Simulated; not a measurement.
Born–Oppenheimer molecular dynamics of BH4NO (7 atoms, charge 0, multiplicity 1). It starts from a relaxed structure.

These are results of RKS PBE-D4/def2-SVP, not measurements.

* ensemble: NVE (velocity Verlet)
* time step: 0.5 fs
* steps asked: 250
* starting velocities drawn for: 1500 K
* masses: H 2.014 u
* seed: 700294

Frames 5 fs apart, positions in Å, forces in eV/Å.

Velocities at 55 fs (Å/ps):

```
B -10.07 1.30 -10.43
N 1.10 -2.78 8.44
H 7.37 32.29 18.21
H 1.37 -16.89 -6.89
H -1.75 -4.14 7.00
O 2.31 3.19 -3.05
H 21.01 -24.21 3.12
```

```xyz
7
Properties=species:S:1:pos:R:3:forces:R:3 time_fs=55 energy_less_start_eV=0.474 T=769
B 0.059 -0.001 0.048 -3.60 -1.61 -1.12
N -0.033 -0.051 1.422 1.11 0.38 2.58
H -0.759 -0.215 2.116 -0.64 -0.12 -0.49
H 0.823 0.145 1.973 -0.28 -0.06 -0.49
H 1.168 0.169 -0.309 0.56 0.35 -1.18
O -1.100 -0.342 -0.782 2.29 0.74 0.24
H -1.917 -0.731 -0.413 0.56 0.30 0.45
7
Properties=species:S:1:pos:R:3:forces:R:3 time_fs=60 energy_less_start_eV=0.325 T=998
B -0.020 -0.011 -0.001 1.02 -0.55 2.79
N -0.024 -0.062 1.472 -0.97 0.09 -1.40
H -0.765 -0.063 2.183 -0.22 -0.16 -0.52
H 0.853 0.066 1.932 0.98 0.22 0.32
H 1.172 0.166 -0.339 -0.85 0.11 -0.69
O -1.075 -0.322 -0.797 -0.09 -0.06 -0.63
H -1.788 -0.835 -0.373 0.14 0.34 0.13
7
Properties=species:S:1:pos:R:3:forces:R:3 time_fs=65 energy_less_start_eV=0.525 T=690
B -0.078 -0.031 0.007 4.37 0.79 3.52
N -0.024 -0.071 1.504 0.25 0.19 -1.42
H -0.793 0.068 2.188 0.54 -0.28 -0.48
H 0.947 0.007 1.906 -1.39 0.06 -0.36
H 1.093 0.179 -0.451 -0.91 0.01 0.04
O -1.052 -0.302 -0.822 -2.34 -1.06 -0.92
H -1.647 -0.898 -0.320 -0.52 0.28 -0.38
7
Properties=species:S:1:pos:R:3:forces:R:3 time_fs=70 energy_less_start_eV=0.538 T=668
B -0.054 -0.038 0.083 0.46 0.39 -1.08
N -0.023 -0.078 1.512 -0.42 -0.16 -1.51
H -0.775 0.168 2.146 -0.13 -0.21 0.28
H 0.923 -0.039 1.857 0.29 0.27 0.65
H 0.926 0.197 -0.563 1.04 0.26 0.30
O -1.057 -0.297 -0.855 -0.22 -0.58 1.89
H -1.566 -0.931 -0.308 -1.01 0.04 -0.53
7
Properties=species:S:1:pos:R:3:forces:R:3 time_fs=75 energy_less_start_eV=0.813 T=244
B -0.015 -0.036 0.135 -1.53 0.15 -5.18
N -0.028 -0.086 1.498 0.12 -0.11 1.32
H -0.762 0.240 2.123 -0.13 -0.35 0.06
H 0.914 -0.056 1.875 0.12 0.27 0.58
H 0.864 0.243 -0.636 1.33 0.21 0.69
O -1.067 -0.301 -0.863 0.79 -0.37 2.94
H -1.599 -0.954 -0.357 -0.72 0.20 -0.42
7
Properties=species:S:1:pos:R:3:forces:R:3 time_fs=80 energy_less_start_eV=0.430 T=835
B -0.005 -0.030 0.087 -0.96 0.06 -2.29
N -0.031 -0.097 1.501 1.24 0.09 0.42
H -0.766 0.272 2.110 -0.11 -0.40 -0.17
H 0.913 -0.041 1.954 -1.01 0.18 -0.33
H 0.947 0.312 -0.631 0.21 -0.14 0.81
O -1.067 -0.310 -0.829 0.59 -0.32 1.54
H -1.712 -0.952 -0.454 0.04 0.54 0.02
7
Properties=species:S:1:pos:R:3:forces:R:3 time_fs=85 energy_less_start_eV=0.494 T=737
B -0.014 -0.022 -0.008 1.39 0.28 3.33
N -0.018 -0.106 1.508 -0.99 0.06 -2.62
H -0.785 0.257 2.079 -0.28 -0.36 -0.18
H 0.833 -0.003 2.015 1.13 0.31 0.32
H 1.059 0.365 -0.537 -0.67 -0.38 0.09
O -1.060 -0.325 -0.774 -1.02 -0.33 -1.46
H -1.824 -0.890 -0.547 0.44 0.43 0.53
7
Properties=species:S:1:pos:R:3:forces:R:3 time_fs=90 energy_less_start_eV=0.657 T=485
B 0.004 -0.009 -0.038 1.08 -0.05 4.51
N -0.014 -0.113 1.478 0.49 0.62 -0.82
H -0.833 0.197 2.024 -0.03 -0.49 -0.32
H 0.828 0.066 2.082 -0.70 -0.03 -1.06
H 1.103 0.375 -0.433 -0.41 -0.28 -0.72
O -1.065 -0.344 -0.739 -0.22 0.36 -2.42
H -1.897 -0.784 -0.578 -0.20 -0.14 0.83
7
Properties=species:S:1:pos:R:3:forces:R:3 time_fs=95 energy_less_start_eV=0.383 T=909
B 0.040 0.002 0.024 -1.62 -0.89 0.60
N -0.006 -0.110 1.433 -0.36 0.54 1.01
H -0.886 0.080 1.933 0.08 -0.49 -0.14
H 0.773 0.136 2.048 0.10 0.08 -0.31
H 1.102 0.354 -0.410 0.13 -0.07 -0.86
O -1.074 -0.358 -0.737 0.83 0.58 -0.94
H -1.970 -0.682 -0.516 0.84 0.27 0.64
7
Properties=species:S:1:pos:R:3:forces:R:3 time_fs=100 energy_less_start_eV=0.439 T=824
B 0.048 -0.005 0.093 -1.11 -0.55 -5.71
N -0.006 -0.100 1.407 -1.09 -0.12 3.66
H -0.931 -0.093 1.831 0.02 -0.25 0.53
H 0.736 0.222 1.988 0.74 0.33 0.83
H 1.101 0.320 -0.477 -0.51 -0.21 0.03
O -1.071 -0.363 -0.749 1.24 0.69 0.42
H -1.959 -0.555 -0.378 0.71 0.11 0.26
7
Properties=species:S:1:pos:R:3:forces:R:3 time_fs=105 energy_less_start_eV=0.209 T=1178
B 0.031 -0.024 0.057 0.15 -0.25 -2.09
N -0.020 -0.089 1.435 0.22 0.42 0.95
H -0.966 -0.294 1.789 0.71 0.24 0.85
H 0.753 0.330 2.001 -1.21 -0.58 -0.12
H 1.053 0.266 -0.551 -0.02 0.01 0.15
O -1.051 -0.359 -0.757 -0.02 0.32 0.61
H -1.866 -0.416 -0.211 0.17 -0.16 -0.34
7
Properties=species:S:1:pos:R:3:forces:R:3 time_fs=110 energy_less_start_eV=0.474 T=769
B 0.020 -0.048 -0.023 1.96 0.36 3.52
N -0.035 -0.073 1.476 -1.07 -0.58 -3.65
H -0.922 -0.467 1.842 0.86 0.55 0.62
H 0.667 0.389 2.022 0.19 0.09 0.84
H 1.009 0.214 -0.613 0.94 0.27 -0.22
O -1.033 -0.350 -0.757 -2.47 -0.31 -0.34
H -1.753 -0.296 -0.085 -0.40 -0.39 -0.78
```

Of the whole run (125 fs, mean temperature of the second half 711 K): The conserved energy stayed within 0.32 meV per atom of its start (net change 0.2 meV per atom), so the integration is sound. Over the second half the temperature averaged 0.47 of the 1500 K drawn at the start: a run that starts near a minimum puts about half its kinetic energy into the potential. A run of 0.12 ps of so small a system gives no equilibrium averages.

The run took 2.4 min on 1 thread of Intel(R) Xeon(R) 6975P-C (Granite Rapids), with other jobs on the host, peak memory 0.12 GiB.
